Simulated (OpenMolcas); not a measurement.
# CH4Si (SMILES C[SiH]), step by step, part 2 of 3

OpenMolcas 26.06. The steps go on from the part before.

## 5. An energy scan at SC-NEVPT2(2,2)/ANO-RCC-VDZP (DKH2, pt2 variant SC-NEVPT2) (run 4)

The input, step4.input:

```
>>> EXPORT MOLCAS_PRINT=2
>>> COPY $CurrDir/step2.RasOrb $Project.RasOrb
>>> ForEach K in (1, 2, 3, 4, 5, 6, 7, 8, 9)

&gateway
  coord=$CurrDir/point$K.xyz
  basis=ANO-RCC-VDZP
  group=NoSym

&seward

&rasscf
  fileorb=$Project.RasOrb
  spin=1
  nactel=2 0 0
  inactive=11
  ras2=2
  orblisting=Nothing
  orbappear=Compact

&caspt2
  sc-nevpt2
  frozen=6
>>> EndDo
```

The run is started by

```sh
$ export MOLCAS_MEM=1860
$ pymolcas step4.input > step4.log
```

The log of the run:

```text
--- Start Module: gateway ---

                                              &GATEWAY

                       available to each process: 1.9 GB of memory, 1 thread

++    Symmetry information:
      ---------------------

                    Character Table for C1

                             E
                    a        1  x, y, xy, Rz, z, xz, Ry, yz, Rx, I
--

++    Basis set information:
      ----------------------

      Basis set label: C.ANO-RCC...3S2P1D.

      Electronic valence basis set:
      ------------------
      Associated Effective Charge   6.000000 au
      Associated Actual Charge      6.000000 au
      Nuclear Model: Point charge

      Shell  nPrim  nBasis  Cartesian Spherical Contaminant
         s      14       3        X
         p       9       2        X
         d       4       1                 X

      Basis set label: SI.ANO-RCC...4S3P1D.

      Electronic valence basis set:
      ------------------
      Associated Effective Charge  14.000000 au
      Associated Actual Charge     14.000000 au
      Nuclear Model: Point charge

      Shell  nPrim  nBasis  Cartesian Spherical Contaminant
         s      17       4        X
         p      12       3        X
         d       5       1                 X

      Basis set label: H.ANO-RCC...2S1P.

      Electronic valence basis set:
      ------------------
      Associated Effective Charge   1.000000 au
      Associated Actual Charge      1.000000 au
      Nuclear Model: Point charge

      Shell  nPrim  nBasis  Cartesian Spherical Contaminant
         s       8       2        X
         p       4       1        X
--

++    Molecular structure info:
      -------------------------

                    ************************************************
                    **** Cartesian Coordinates / bohr, angstrom ****
                    ************************************************

     Center  Label                x              y              z                     x              y              z
        1      C1              -0.322950      -0.444405      -0.669252             -0.170898      -0.235169      -0.354153
        2      SI2              1.587185       0.643699       2.151353              0.839902       0.340631       1.138447
        3      H3              -2.332485      -0.527742      -0.162617             -1.234298      -0.279269      -0.086053
        4      H4               0.260030      -2.276683      -1.411348              0.137602      -1.204769      -0.746853
        5      H5              -0.191614       0.969110      -2.181978             -0.101398       0.512831      -1.154653
        6      H6               0.268719       2.872384       2.426408              0.142200       1.520000       1.284000

                    ***************************************
                    *    InterNuclear Distances / bohr    *
                    ***************************************

               1 C1            2 SI2           3 H3            4 H4            5 H5            6 H6
    1 C1       0.000000
    2 SI2      3.576087        0.000000
    3 H3       2.074091        4.700058        0.000000
    4 H4       2.061023        4.794039        3.367382        0.000000
    5 H5       2.074515        4.695506        3.301774        3.366457        0.000000
    6 H6       4.575399        2.604043        5.003016        6.421942        5.007153        0.000000

                    *******************************************
                    *    InterNuclear Distances / angstrom    *
                    *******************************************

               1 C1            2 SI2           3 H3            4 H4            5 H5            6 H6
    1 C1       0.000000
    2 SI2      1.892384        0.000000
    3 H3       1.097562        2.487163        0.000000
    4 H4       1.090646        2.536896        1.781942        0.000000
    5 H5       1.097786        2.484755        1.747224        1.781452        0.000000
    6 H6       2.421197        1.378000        2.647482        3.398345        2.649671        0.000000

                    **************************************
                    *    Valence Bond Angles / degree    *
                    **************************************
                          Atom centers                 Phi
                      3 H3       1 C1       4 H4       109.04
                      3 H3       1 C1       5 H5       105.48
                      4 H4       1 C1       5 H5       108.98
--

            Nuclear Potential Energy             49.20597179 au

--- Stop Module: gateway /rc=_RC_ALL_IS_WELL_ ---

--- Start Module: seward ---

                                              &SEWARD

                       available to each process: 1.9 GB of memory, 1 thread

               SEWARD will generate:
                  Multipole Moment integrals up to order  2
                  Kinetic Energy integrals
                  Nuclear Attraction integrals (point charge)
                  One-Electron Hamiltonian integrals
[... 116 lines left out ...]
                                         RASSCF iterations: Energy and convergence statistics
[... 22 lines left out ...]
      conf/sym  11     Coeff  Weight
[... 24 lines left out ...]
      Final state energy(ies):
[... 85 lines left out ...]
      Spin density orbitals for root   1 are written to the SPDORB.1 file
[... 92 lines left out ...]
      Reference energy:        -329.7116636323
[... 16 lines left out ...]
      Total energy:            -329.9344911591
[... 271 lines left out ...]
      Convergence after 11 iterations
[... 16 lines left out ...]
      Natural orbitals and occupation numbers for root  1
[... 23 lines left out ...]
::    RASSCF root number  1 Total energy:   -329.72136024
[... 93 lines left out ...]
 ###    WARNING: User changed nr of frozen orbitals.                         ###
[... 84 lines left out ...]
      Total energy:            -329.9438669768
[... 15 lines left out ...]
      Reference weight:           0.91508
[... 277 lines left out ...]
      Note: transformation to natural orbitals
[... 12 lines left out ...]
      *                                                    Final results                                                     *
[... 20 lines left out ...]
      Von Neumann Entropy (Root   1) =  0.11350
[... 138 lines left out ...]
      Imaginary shift                            0.00
[... 40 lines left out ...]
      Reference weight:           0.91455
[... 27 lines left out ...]
::    SC-NEVPT2 Root  1     Total energy:   -329.93983895
[... 266 lines left out ...]
      printout of CI-coefficients larger than  0.05 for root  1
[... 12 lines left out ...]
++    Final optimization conditions:
[... 46 lines left out ...]
      Dipole Moment (debye):
[... 127 lines left out ...]
 Compute H0 matrices for state    1
[... 29 lines left out ...]
  FINAL SC-NEVPT2 RESULT:
[... 197 lines left out ...]
      Nuclear repulsion energy =   46.82667466
[... 90 lines left out ...]
      energy=    -329.675080
[... 15 lines left out ...]
      RASSCF energy for state  1                   -329.67508000
[... 94 lines left out ...]
      Natural orbitals for root   1 are written to the RASORB.1 file
[... 91 lines left out ...]
  FINAL PC-NEVPT2 RESULT:
[... 15 lines left out ...]
      Reference energy:        -329.6750799967
[... 264 lines left out ...]
                                         RASSCF iterations: Energy and convergence statistics
[... 22 lines left out ...]
      conf/sym  11     Coeff  Weight
[... 24 lines left out ...]
      Final state energy(ies):
[... 85 lines left out ...]
      Spin density orbitals for root   1 are written to the SPDORB.1 file
[... 92 lines left out ...]
      Reference energy:        -329.6470936517
[... 16 lines left out ...]
      Total energy:            -329.8681796144
[... 271 lines left out ...]
      Convergence after 14 iterations
[... 16 lines left out ...]
      Natural orbitals and occupation numbers for root  1
[... 23 lines left out ...]
::    RASSCF root number  1 Total energy:   -329.62526964
[... 93 lines left out ...]
 ###    WARNING: User changed nr of frozen orbitals.                         ###
[... 84 lines left out ...]
      Total energy:            -329.8465170648
[... 15 lines left out ...]
      Reference weight:           0.91004
[... 277 lines left out ...]
      Note: transformation to natural orbitals
[... 12 lines left out ...]
      *                                                    Final results                                                     *
[... 20 lines left out ...]
      Von Neumann Entropy (Root   1) =  0.91140
[... 139 lines left out ...]
      Imaginary shift                            0.00
[... 40 lines left out ...]
      Reference weight:           0.90908
[... 27 lines left out ...]
::    SC-NEVPT2 Root  1     Total energy:   -329.83397205
[... 266 lines left out ...]
      printout of CI-coefficients larger than  0.05 for root  1
[... 12 lines left out ...]
++    Final optimization conditions:
[... 46 lines left out ...]
      Dipole Moment (debye):
[... 11 lines left out ...]
      LoProp population analysis for root number:  1
      -----------------------------------------------

++    LoProp analysis:
      ----------------

++    Static properties:
      ------------------

      LoProp Charges per center

                   C1       SI2      H3       H4       H5       H6
      Nuclear      6.0000  14.0000   1.0000   1.0000   1.0000   1.0000
      Electronic  -6.5437 -13.7775  -0.8892  -0.8969  -0.8891  -1.0036

      Total       -0.5437   0.2225   0.1108   0.1031   0.1109  -0.0036
--

      Natural Bond Order analysis for root number:  1

++    Natural Bond Order analysis
      ---------------------------
      Based on LoProp computed density
      -------------------------------------------------------------------------------------
      Atom A       Atom B       Bond Order
        C1           SI2            0.814
      -------------------------------------------------------------------------------------
      NBO located      1.628 electrons involved in    1 bonds.
      NBO located      0.989 non-bonded electrons on atom C1
      NBO located      1.002 non-bonded electrons on atom SI2
      NBO located      0.999 non-bonded electrons on atom SI2
      NBO located      1.000 non-bonded electrons on atom SI2
      NBO located      1.000 non-bonded electrons on atom SI2
      NBO located      1.000 non-bonded electrons on atom SI2
      The remaining    5.829 electrons are to be considered as diffuse
--

--

      Average orbitals are written to the RASORB file
      Natural orbitals for root   1 are written to the RASORB.1 file
      Spin density orbitals for root   1 are written to the SPDORB.1 file

--- Stop Module: rasscf /rc=_RC_ALL_IS_WELL_ ---

--- Start Module: caspt2 ---

                                              &CASPT2

                       available to each process: 1.9 GB of memory, 1 thread

 ###############################################################################
 ###    WARNING: User changed nr of frozen orbitals.                         ###
 ###############################################################################

++    Wave function specifications:
      -----------------------------

      Number of closed shell electrons          10
      Number of electrons in active shells       2
      Max number of holes in RAS1 space          0
      Max number of electrons in RAS3 space      0
      Number of inactive orbitals                5
      Number of active orbitals                  2
      Number of secondary orbitals              39
      Spin quantum number                      0.0
      State symmetry                             1
      Number of CSFs                             3
      Number of CASSCF root(s) available         1
      NEVPT2 state passed to geometry opt.       1
      A file JOBMIX will be created
      This is a CASSCF or RASSCF reference function
--

++    Orbital specifications:
      -----------------------

      Symmetry species                           1
                                                 a
      Frozen orbitals                            6
      Inactive orbitals                          5
      Active orbitals                            2
      Secondary orbitals                        39
      Deleted orbitals                           0
      Number of basis functions                 52
--

++    NEVPT2 specifications:
      ----------------------

      Type of calculation                        SS-NEVPT2
      Internal contraction for energies          partially and strongly contracted
                                                 (PC-NEVPT2 and SC-NEVPT2)
      Denominator threshold for SC-NEVPT2        1.00E-09
      Fock operator                              state-specific
      0th-order Hamiltonian                      DYALL
      IPEA shift                                 0.00
      Real shift                                 0.00
      Imaginary shift                            0.00
      The input orbitals will be transformed to quasi-canonical
--

--------------------------------------------------------------------------------
 Estimated memory requirements:
  POLY3 :                   250070
  RHS:                      269835
  SIGMA :                   281200
  PRPCTL:                        0
 Available workspace:    232489456

++ NEVPT2 computation for group   1

********************************************************************************
 Multi-State initialization phase begins for group   1
--------------------------------------------------------------------------------
********************************************************************************
 Compute H0 matrices for state    1
--------------------------------------------------------------------------------
--------------------------------------------------------------------------------
 H0 matrices have been computed.

********************************************************************************
  NEVPT2 EQUATION SOLUTION
--------------------------------------------------------------------------------

  Total nr of NEVPT2 parameters:
   Before reduction:       41318
   After  reduction:       37933

 Variance of |WF0>:       0.6033423156
-----------------------------------------------------------------------------------------------------------------------------

  FINAL PC-NEVPT2 RESULT:

      Reference energy:        -329.6091293322
      E2 (Non-variational):      -0.2206771430
      E2 (Variational):          -0.2206771430
      Total energy:            -329.8298064752
      Residual norm:              0.0000000000
      Reference weight:           0.90897

      Contributions to the PC-NEVPT2 correlation energy
      Active & Virtual Only:         -0.0000612511
      One Inactive Excited:          -0.0255363705
      Two Inactive Excited:          -0.1950795213

  FINAL SC-NEVPT2 RESULT:

      Reference energy:        -329.6091293322
      E2 (Non-variational):      -0.2206695586
      E2 (Variational):          -0.2206695586
      Total energy:            -329.8297988908
      Residual norm:              0.0000000000
      Reference weight:           0.90899

      Contributions to the SC-NEVPT2 correlation energy
      Active & Virtual only:         -0.0000612643
      One Inactive Excited:          -0.0255289242
      Two Inactive Excited:          -0.1950793701

   (Skip denominator check etc. with SC-NEVPT2 wavefunction)

   (Skipping property calculation,
    use PROP keyword to activate)
--

  Total SC-NEVPT2 energies:
::    SC-NEVPT2 Root  1     Total energy:   -329.82979889

  A NEW JOBIPH FILE NAMED 'JOBMIX' IS PREPARED.
********************************************************************************
--- Stop Module: caspt2 /rc=_RC_ALL_IS_WELL_ ---

>>> END FOREACH

.##################.
.# Happy landing! #.
.##################.

    Timing: Wall=26.66 User=22.13 System=4.45
```

It took 27 s on 1 thread of Intel Xeon 6975P-C (Granite Rapids), shared host; peak memory 0.39 GiB.

The scan, from its lowest point:

| H6–Si2 (Å) | energy (kJ/mol) |
| --- | --- |
| 1.378 | 24.5 |
| 1.531 | 0.0 |
| 1.684 | 10.5 |
| 1.914 | 54.6 |
| 2.220 | 124.7 |
| 2.602 | 198.7 |
| 3.062 | 255.6 |
| 3.674 | 288.5 |
| 4.593 | 299.4 |

[end of part 2 of 3]
